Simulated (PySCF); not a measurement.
# One shape, several levels: AlH5S (Al(H2S)H3)

We compute a comparison of 6 runs (PBE0/STO-3G, SVWN5/STO-3G, wB97X-V/STO-3G, RPA/STO-3G, QCISD(T)/STO-3G, CISD/STO-3G) of AlH5S (Al(H2S)H3). The job is set up through a Python script.

Program for the calculation: PySCF 2.14.0.

**1. The system as given**

The species is AlH5S (7 atoms), typed as a singlet with charge 0. As SMILES, `[H][Al]([H])([H])<-[SH2]`. The start is not the relaxed shape. At this shape the atoms don't form one bonded unit as the SMILES string has it.

Bond lengths: Al1–S2 2.471 Å, S2–H4 1.332 Å, Al1–H5 1.563 Å, Al1–H6 1.577 Å, Al1–H7 1.563 Å. Angles: Al1–S2–H4 90.1°, S2–Al1–H5 96.0°, S2–Al1–H6 92.1°, S2–Al1–H7 95.6°, H5–Al1–H6 118.7°, H5–Al1–H7 120.8°, H6–Al1–H7 118.6°.

**2. The energy at PBE0/STO-3G (run 1)**

Contents of calc.py:

```python
from pyscf import gto, dft

mol = gto.M(
    atom='''
Al  -0.158810  -1.247604  -1.032686
S   -0.136780  -1.277574   1.437814
H    0.512600   1.030130   1.485280
H   -1.434090  -0.976324   1.455304
H    1.393540  -1.212824  -1.209736
H   -0.954750   0.113626  -1.067356
H   -0.953370  -2.583234  -1.195186
''',
    max_memory=1860,
    verbose=4,
    basis='sto-3g',
)

mf = dft.RKS(mol)
mf.xc = 'pbe0'
mf.conv_tol = 1e-10
mf.grids.level = 5
mf.kernel()
if not mf.converged:
    mf = mf.newton().run(mf.mo_coeff, mf.mo_occ)

e_final = mf.e_tot
print('Final energy', e_final)
```

Launch:

```console
$ OMP_NUM_THREADS=1 python calc.py
```

Log:

```text
PySCF version 2.14.0

[... 78 lines left out ...]
converged SCF energy = -635.819375480259
Final energy -635.8193754802586
```

Wall time 3.6 s (1 thread of Intel Xeon 6975P-C (Granite Rapids), shared host); peak memory 0.22 GiB.

**3. A single-point energy at SVWN5/STO-3G (run 2)**

Contents of calc.py:

```python
from pyscf import gto, dft

system = gto.Mole()
system.atom = [
    ('Al', (-0.158810, -1.247604, -1.032686)),
    ('S', (-0.136780, -1.277574, 1.437814)),
    ('H', (0.512600, 1.030130, 1.485280)),
    ('H', (-1.434090, -0.976324, 1.455304)),
    ('H', (1.393540, -1.212824, -1.209736)),
    ('H', (-0.954750, 0.113626, -1.067356)),
    ('H', (-0.953370, -2.583234, -1.195186)),
]
system.verbose = 3
system.spin = 0
system.max_memory = 1860
system.basis = 'sto-3g'
system.build()

mf = dft.RKS(system, xc='svwn')
mf.grids.level = 5
mf.conv_tol = 1e-10
mf.kernel()
if not mf.converged:
    mf = mf.newton().run(mf.mo_coeff, mf.mo_occ)

e_tot = mf.e_tot
print('E(%s) = %.9f' % ('SVWN5', e_tot))
```

Launch:

```console
$ OMP_NUM_THREADS=1 python calc.py
```

Log:

```text
converged SCF energy = -633.532257956638
E(SVWN5) = -633.532257957
```

Wall time 3.3 s (1 thread of Intel Xeon 6975P-C (Granite Rapids), shared host); peak memory 0.15 GiB.

Runs 3 to 4 aren't shown in full; the table further down has their settings and results.

**4. A single-point energy at QCISD(T)/STO-3G (run 5)**

Contents of job.py:

```python
from pyscf import gto, scf, cc

system = gto.M(
    atom='''
Al  -0.158810  -1.247604  -1.032686
S   -0.136780  -1.277574   1.437814
H    0.512600   1.030130   1.485280
H   -1.434090  -0.976324   1.455304
H    1.393540  -1.212824  -1.209736
H   -0.954750   0.113626  -1.067356
H   -0.953370  -2.583234  -1.195186
''',
    basis='sto-3g',
    spin=0,
    max_memory=1860,
    verbose=4,
)

mf = scf.RHF(system)
mf.conv_tol = 1e-10
mf.kernel()
if not mf.converged:
    mf = mf.newton().run(mf.mo_coeff, mf.mo_occ)

mycc = cc.QCISD(mf, frozen=10)
mycc.kernel()
e_t = mycc.qcisd_t()
e_final = mycc.e_tot + e_t
print('E = %.10f Eh' % e_final)
```

Launch:

```console
$ OMP_NUM_THREADS=1 python job.py
```

Log:

```text
PySCF version 2.14.0

[... 63 lines left out ...]
converged SCF energy = -634.824732323009
[... 11 lines left out ...]
Init t2, MP2 energy = -634.948745319316  E_corr(MP2) -0.124012996307496
[... 17 lines left out ...]
QCISD converged
[... 2 lines left out ...]
E = -635.0257224661 Eh
```

Wall time 0.52 s (1 thread of Intel Xeon 6975P-C (Granite Rapids), shared host); peak memory 0.1 GiB.

**5. The energy at CISD/STO-3G (run 6)**

Contents of run.py:

```python
from pyscf import gto, scf, ci

system = gto.Mole()
system.atom = '''
Al    -0.300107    -2.357630    -1.951494
S     -0.258477    -2.414265     2.717075
H      0.968674     1.946664     2.806772
H     -2.710037    -1.844985     2.750126
H      2.633409    -2.291905    -2.286070
H     -1.804216     0.214722    -2.017011
H     -1.801608    -4.881605    -2.258574
'''
system.max_memory = 1860
system.basis = 'sto-3g'
system.unit = 'bohr'
system.spin = 0
system.charge = 0
system.verbose = 4
system.build()

mf = scf.RHF(system)
mf.conv_tol = 1e-10
mf.kernel()
if not mf.converged:
    mf = mf.newton().run(mf.mo_coeff, mf.mo_occ)

cisd = ci.CISD(mf, frozen=10)
cisd.kernel()
e_tot = cisd.e_tot
print('E(%s) = %.9f' % ('CISD', e_tot))
```

Launch:

```console
$ OMP_NUM_THREADS=1 python run.py
```

Log:

```text
PySCF version 2.14.0

[INPUT] num. atoms = 7
[INPUT] num. electrons = 34
[INPUT] charge = 0
[INPUT] spin (= nelec alpha-beta = 2S) = 0
[INPUT] symmetry False subgroup None
[INPUT] Mole.unit = bohr
[INPUT] Symbol           X                Y                Z      unit          X                Y                Z       unit  Magmom
[INPUT]  1 Al    -0.158809785238  -1.247604067781  -1.032686152047 AA   -0.300107000000  -2.357630000000  -1.951494000000 Bohr   0.0
[INPUT]  2 S     -0.136780137947  -1.277574019122   1.437814170360 AA   -0.258477000000  -2.414265000000   2.717075000000 Bohr   0.0
[INPUT]  3 H      0.512600205611   1.030130226118   1.485279778648 AA    0.968674000000   1.946664000000   2.806772000000 Bohr   0.0
[INPUT]  4 H     -1.434089821150  -0.976324016489   1.455304006359 AA   -2.710037000000  -1.844985000000   2.750126000000 Bohr   0.0
[INPUT]  5 H      1.393540029832  -1.212823895594  -1.209736146568 AA    2.633409000000  -2.291905000000  -2.286070000000 Bohr   0.0
[INPUT]  6 H     -0.954749990777   0.113625989083  -1.067356255375 AA   -1.804216000000   0.214722000000  -2.017011000000 Bohr   0.0
[INPUT]  7 H     -0.953369896611  -2.583234118713  -1.195185889976 AA   -1.801608000000  -4.881605000000  -2.258574000000 Bohr   0.0

nuclear repulsion = 82.1240275976902
number of shells = 15
number of NR pGTOs = 69
number of NR cGTOs = 23
basis = sto-3g
ecp = {}

******** <class 'pyscf.scf.hf.RHF'> ********
method = RHF
initial guess = minao
damping factor = 0
level_shift factor = 0
DIIS = <class 'pyscf.scf.diis.CDIIS'>
diis_start_cycle = 1
diis_space = 8
diis_damp = 0
SCF conv_tol = 1e-10
SCF conv_tol_grad = None
SCF max_cycles = 50
direct_scf = True
direct_scf_tol = 1e-13
Set gradient conv threshold to 1e-05
Initial guess from minao.
init E= -633.936567832362
  HOMO = -0.300422593750408  LUMO = -0.110131636846017  gap/eV = 5.17808
cycle= 1 E= -634.74600477337  delta_E= -0.809  |g|= 0.308  |ddm|= 2.57
  HOMO = -0.224349227502624  LUMO = 0.00605669475566317  gap/eV = 6.26966
cycle= 2 E= -634.791651207296  delta_E= -0.0456  |g|= 0.234  |ddm|= 1.23
  HOMO = -0.283411691157308  LUMO = 0.0279288291721677  gap/eV = 8.47201
cycle= 3 E= -634.823950250449  delta_E= -0.0323  |g|= 0.0304  |ddm|= 0.502
  HOMO = -0.290834620734568  LUMO = 0.0494227004344819  gap/eV = 9.25887
cycle= 4 E= -634.824722329003  delta_E= -0.000772  |g|= 0.00259  |ddm|= 0.0977
  HOMO = -0.289223713836495  LUMO = 0.0471709332822757  gap/eV = 9.15376
cycle= 5 E= -634.824730300108  delta_E= -7.97e-06  |g|= 0.000863  |ddm|= 0.00859
  HOMO = -0.289536942096515  LUMO = 0.0478194669121199  gap/eV = 9.17994
cycle= 6 E= -634.824731790343  delta_E= -1.49e-06  |g|= 0.000333  |ddm|= 0.00443
  HOMO = -0.289497596512719  LUMO = 0.0476660734561031  gap/eV = 9.17469
cycle= 7 E= -634.824732138098  delta_E= -3.48e-07  |g|= 0.000152  |ddm|= 0.00249
  HOMO = -0.28951798700489  LUMO = 0.0476826259266425  gap/eV = 9.17570
cycle= 8 E= -634.824732231147  delta_E= -9.3e-08  |g|= 5.91e-05  |ddm|= 0.00154
  HOMO = -0.289514462802834  LUMO = 0.047679810640178  gap/eV = 9.17552
cycle= 9 E= -634.8247322447  delta_E= -1.36e-08  |g|= 1.18e-05  |ddm|= 0.000713
  HOMO = -0.289515552568967  LUMO = 0.0476826497849916  gap/eV = 9.17563
cycle= 10 E= -634.824732245045  delta_E= -3.45e-10  |g|= 2.26e-06  |ddm|= 0.000103
  HOMO = -0.289515639561699  LUMO = 0.0476827715956984  gap/eV = 9.17564
cycle= 11 E= -634.824732245056  delta_E= -1.14e-11  |g|= 5.26e-07  |ddm|= 1.31e-05
  HOMO = -0.289515646751469  LUMO = 0.0476827378501111  gap/eV = 9.17564
Extra cycle  E= -634.824732245059  delta_E= -2.16e-12  |g|= 2.47e-07  |ddm|= 1.91e-06
converged SCF energy = -634.824732245059

******** <class 'pyscf.ci.cisd.RCISD'> ********
CISD nocc = 7, nmo = 13
frozen orbitals 10
max_cycle = 50
direct = 0
conv_tol = 1e-09
max_cycle = 50
max_space = 12
lindep = 0
nroots = 1
Init t2, MP2 energy = -0.12401301508156
RCISD converged
E(RCISD) = -635.0020868189315  E_corr = -0.1773545738728393
E(CISD) = -635.002086819
```

Run time: 0.71 s. Hardware: 1 thread of Intel Xeon 6975P-C (Granite Rapids), shared host; peak memory 0.1 GiB.

**6. Overview of the runs**

```tsv
run	level	nlc grid	integration grid	frozen core orbitals	energy (Eh)	dipole moment (D) of the reference	HOMO energy (eV)	LUMO energy (eV)	wall time
1	PBE0/STO-3G	–	5	–	-635.819375	3.05	-4.83	-2.21	3.6 s
2	SVWN5/STO-3G	–	5	–	-633.532258	2.77	-3.34	-2.58	3.3 s
3	wB97X-V/STO-3G	1	5	–	-635.966775	3.20	-7.27	-0.21	26 s
4	RPA/STO-3G	–	–	10	-634.973554	3.13	-7.88	1.30	0.56 s
5	QCISD(T)/STO-3G	–	–	10	-635.025722	3.13	-7.88	1.30	0.52 s
6	CISD/STO-3G	–	–	10	-635.002087	3.13	-7.88	1.30	0.71 s
```

**7. Summary of results**

```
                                           quantity          value
                                run 6: total energy  -635.00209 Eh
        run 6: dipole moment (Hartree–Fock density)         3.13 D
         run 6: HOMO energy (Hartree–Fock orbitals)       -7.88 eV
         run 6: LUMO energy (Hartree–Fock orbitals)        1.30 eV
       run 6: HOMO–LUMO gap (Hartree–Fock orbitals)        9.18 eV
run 6: correlation energy (10 core orbitals frozen)     -177.4 mEh
```

In words: Among the runs that give it from their own density at one geometry, the dipole moment runs from 2.77 D (SVWN5/STO-3G) to 3.20 D (wB97X-V/STO-3G). Among the runs that give it from their own density at one geometry, the HOMO–LUMO gap runs from 0.76 eV (SVWN5/STO-3G) to 7.06 eV (wB97X-V/STO-3G). Totals of different functionals can't be ranked against each other. All runs together took 35 s, the longest 26 s.
